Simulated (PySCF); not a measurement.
Molecule: SMILES ClC[CH+]C=C, [C$_{4}$H$_{6}$Cl]+.

Geometry (Å), atoms numbered from 1 in this order:
```xyz
11

C     2.046    0.128    0.238
C     0.720    0.005    0.518
C    -0.248    0.030   -0.487
C    -1.670   -0.095   -0.294
Cl   -2.277   -0.297    1.365
H     2.408    0.248   -0.774
H     2.788    0.110    1.023
H     0.389   -0.117    1.541
H     0.078    0.155   -1.517
H    -2.048   -0.939   -0.898
H    -2.181    0.775   -0.741
```

Total charge +1.

Frames of a GFN2-xTB Langevin trajectory at 200 K; GIAO PBE0/pcSseg-1 shieldings in PySCF, gas phase, non-relativistic; equivalent atoms averaged within each frame.

Chemical shifts δ = σref − σ; TMS for 13C (σ = 186.93 ppm) and 1H (σ = 31.72 ppm); 35Cl (σ = 949.78 ppm) against HCl, all at this level. The references are static minima.

Q: How do the shifts (ppm) fluctuate along the trajectory?

A: 
```
         time (fs)     C3     C1     C2    C4  Cl5     H9     H7     H6    H8  H10/H11
               250  246.1  217.3  152.4  69.6  234  10.37   9.86   9.34  7.80     6.47
               425  254.7  221.5  155.1  72.5  254  10.83   9.48  10.23  8.93     5.90
               625  248.1  232.3  156.1  69.6  214  10.52  10.67   9.78  9.24     6.17
               800  252.8  227.9  159.2  67.3  211  10.92  10.43  10.15  9.31     6.54
              1000  260.1  224.4  148.2  72.0  270  10.99  10.02   9.57  8.96     6.23
    mean of frames  252.4  224.7  154.2  70.2  237  10.73  10.09   9.81  8.85     6.26
standard deviation    5.5    5.8    4.2   2.1   25   0.27   0.47   0.38  0.61     0.26
```

5 frames give an uncertainty of the mean of about the standard deviation over 2.2 at best, since frames this close in time may not be independent; classical motion lacks zero-point vibration, and the reference would need the same averaging.

Run times: 5 timed runs behind this (PBE0/pcSseg-1 NMR shielding; inputs of 11 atoms) needed 7.5 to 7.8 s of wall time each (median 7.5 s), on one thread of Arm Neoverse V2. The hosts were shared with other jobs, which can slow a run.
